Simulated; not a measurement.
# C3H2ClN2 (charge -1): single point in a Gaussian basis

A script is to give a single point in a Gaussian basis; the system is C3H2ClN2 (charge -1). SMILES: Clc1cnc[n-]1.

All numbers are computed with an electronic-structure code, driven from Python. Level of theory: LC-ωPBE/def2-SVP.

**1. The system**

Bond lengths: Cl1–C2 1.745 Å, C2–C3 1.373 Å, C3–N4 1.354 Å, N4–C5 1.353 Å, C2–N6 1.345 Å, C5–N6 1.351 Å, C3–H7 1.078 Å, C5–H8 1.083 Å. Angles: Cl1–C2–C3 126.1°, Cl1–C2–N6 125.1°, C3–C2–N6 108.8°, C2–C3–N4 107.9°, C2–C3–H7 128.2°, N4–C3–H7 123.9°, C3–N4–C5 106.3°, N4–C5–N6 110.7°, N4–C5–H8 124.6°, N6–C5–H8 124.7°, C2–N6–C5 106.3°.

The script holds or builds the structure itself.

**2. The script**

c3h2cln2_energy.py

```python
"""Single point of C3H2ClN2(-) in a Gaussian basis."""

import dft as az
import numpy as np

GEOMETRY = """
Cl    2.59510   -0.63430    0.14840
C     0.88700   -0.28940    0.04910
C     0.31180    0.95770    0.04140
N    -1.02980    0.79700   -0.04640
C    -1.25100   -0.53670   -0.09070
N    -0.08460   -1.21580   -0.03300
H     0.80020    1.91780    0.09390
H    -2.22860   -0.99640   -0.16250
"""

geometry = az.Crystal.molecule()
for line in GEOMETRY.strip().splitlines():
    symbol, *xyz = line.split()
    geometry = geometry.atom(symbol, [float(v) for v in xyz])

setup = (
    geometry.calculation()
    .basis(gaussian="def2-SVP")
    .functional("lc_wpbe")
    .charge(-1)
    .forces()
)
outcome = setup.run(threads=1)
data = outcome.report

print("reference energy %16.6f eV" % data["reference_energy_ev"])
print("total energy     %16.6f eV" % data["free_energy_ev"])
print("occupied orbitals outside the frozen core (up, down):", data["n_occupied"], " frozen:", data["n_frozen"], " virtual:", data["n_virtual"])

symbols = [site.symbol for site in geometry.cartesian_sites]
print("forces (eV/A)")
for symbol, f in zip(symbols, data["forces_ev_ang"]):
    print(f"  {symbol:2s} {f[0]:9.4f} {f[1]:9.4f} {f[2]:9.4f}")

charges = data["charge_distribution"]
dipole = np.array(charges["dipole_moment_e_ang"]) * 4.803205
print("dipole (D): {:.3f} {:.3f} {:.3f}, length {:.3f}".format(*dipole, np.linalg.norm(dipole)))
print("atom  Mulliken   Lowdin")
for symbol, m, l in zip(symbols, charges["mulliken_charges_e"], charges["lowdin_charges_e"]):
    print(f"{symbol:4s} {m:9.3f} {l:8.3f}")
```

**3. The run**

The run is started by

```
$ python c3h2cln2_energy.py
```

What it wrote:

```text
reference energy    -18630.495264 eV
total energy        -18630.495264 eV
occupied orbitals outside the frozen core (up, down): [26, 26]  frozen: 0  virtual: [72, 72]
forces (eV/A)
  Cl   -0.1649   -0.1921   -0.0147
  C    -1.1690   -0.6039   -0.0875
  C    -0.8542   -0.1372   -0.0563
  N    -1.0121    0.3534   -0.0559
  C     3.2001    1.6392    0.2384
  N     0.1725   -1.4060   -0.0210
  H     0.1366    0.5302    0.0207
  H    -0.3091   -0.1836   -0.0236
dipole (D): 2.768 -0.011 0.173, length 2.773
atom  Mulliken   Lowdin
Cl      -0.243    0.114
C       -0.024   -0.447
C       -0.085   -0.240
N       -0.252   -0.034
C       -0.022   -0.266
N       -0.245   -0.045
H       -0.072   -0.035
H       -0.056   -0.047
```

It took 4.9 s on 1 thread of Arm Neoverse V1, shared host; peak memory 0.23 GiB.

Lines on the test bed's own set-up are left out of the output.

**4. The run's own record**

From the engine's report, whether the script printed it or not:

```tsv
item	value
SCF cycles in all	20
orbitals	98
total energy (eV)	-18630.49526
```

**5. Again, from the shell**

Run from a file, the same calculation prints its log.

input.yaml

```yaml
crystal:
  periodic: [false, false, false]
  atoms:
    - { symbol: Cl, position_ang: [2.5951, -0.6343, 0.1484] }
    - { symbol: C, position_ang: [0.887, -0.2894, 0.0491] }
    - { symbol: C, position_ang: [0.3118, 0.9577, 0.0414] }
    - { symbol: "N", position_ang: [-1.0298, 0.797, -0.0464] }
    - { symbol: C, position_ang: [-1.251, -0.5367, -0.0907] }
    - { symbol: "N", position_ang: [-0.0846, -1.2158, -0.033] }
    - { symbol: H, position_ang: [0.8002, 1.9178, 0.0939] }
    - { symbol: H, position_ang: [-2.2286, -0.9964, -0.1625] }
basis:
  gaussian: { orbitals: def2-SVP }
hamiltonian:
  xc: lc_wpbe
total_charge: -1.0
output:
  forces: true
```

The run is started by

```
$ dft run input.yaml --threads 1 --pin off --max-ram 4096MiB --backend cpu --events-out ev --progress --plain --runs-dir out
```

What it wrote:

```text
Warning: RAYON_NUM_THREADS=1 ignored (pool sized by the plan → 1); use --threads N
Engine: dft, aarch64-unknown-linux-gnu
Functional definition: LC-wPBE
  parameter omega = 0.4/bohr
  exchange = pbe_x_sr(omega) + exact_x_lr(omega)
  correlation = pbe_c
1129 factors; their error is unknown
324 factors; integrals over basis functions are off by at most 1.4e-5 eV
mean field evaluation 1: about -18627.8763 eV, gradient 3.3e1 eV
mean field evaluation 2: about -18628.6277 eV, gradient 3.2e1 eV
mean field evaluation 4: about -18630.5597 eV, gradient 1.9e0 eV
mean field evaluation 8: about -18630.5821 eV, gradient 1.0e-1 eV
mean field evaluation 16: about -18630.4953 eV, gradient 3.0e-4 eV
mean field -18630.49526434 eV, -684.6580727613 hartree, gradient 1.4e-5 eV, S^2 0.000000; 0 other end points of the search recorded, 0 dependent functions left out
the calculation of the forces begins
reference -18630.49526435 eV, -684.6580727615 hartree; 26, 26 occupied and 72, 72 virtual orbitals, 1129 factors
Total energy: -18630.49526435 eV, -684.6580727615 hartree
Atom 0 at     2.595100    -0.634300     0.148400 Å, force    -0.164869    -0.192120    -0.014728 eV/Å
Atom 1 at     0.887000    -0.289400     0.049100 Å, force    -1.169038    -0.603858    -0.087537 eV/Å
Atom 2 at     0.311800     0.957700     0.041400 Å, force    -0.854209    -0.137239    -0.056322 eV/Å
Atom 3 at    -1.029800     0.797000    -0.046400 Å, force    -1.012084     0.353372    -0.055854 eV/Å
Atom 4 at    -1.251000    -0.536700    -0.090700 Å, force     3.200145     1.639227     0.238356 eV/Å
Atom 5 at    -0.084600    -1.215800    -0.033000 Å, force     0.172544    -1.405994    -0.021038 eV/Å
Atom 6 at     0.800200     1.917800     0.093900 Å, force     0.136636     0.530250     0.020717 eV/Å
Atom 7 at    -2.228600    -0.996400    -0.162500 Å, force    -0.309125    -0.183637    -0.023593 eV/Å
Dipole moment:     0.576225    -0.002208     0.036098 e Å
```

Wall time 4.4 s (1 thread of Arm Neoverse V1, shared host); peak memory 0.15 GiB.

Script and command line differ by 0.000 meV in the energy.

**6. Summary of results**

```
     quantity           value
 total energy  -18630.4953 eV
largest force      3.603 eV/Å
```

What this shows: Forces reach 3.60 eV/Å, so the atoms aren't at rest. Reading the output:
- The geometry is a force-field or estimated start, not a minimum of this method, and the basis set is short of its limit.
- The Löwdin charges here are taken after orthogonalising the functions within each atom; they differ from plain Löwdin charges, and their signs can be unphysical.
- An ion's dipole depends on the origin; the program takes it about the centre of nuclear charge.
- Anions want diffuse functions, which this basis lacks. The dipole of an ion depends on the origin.
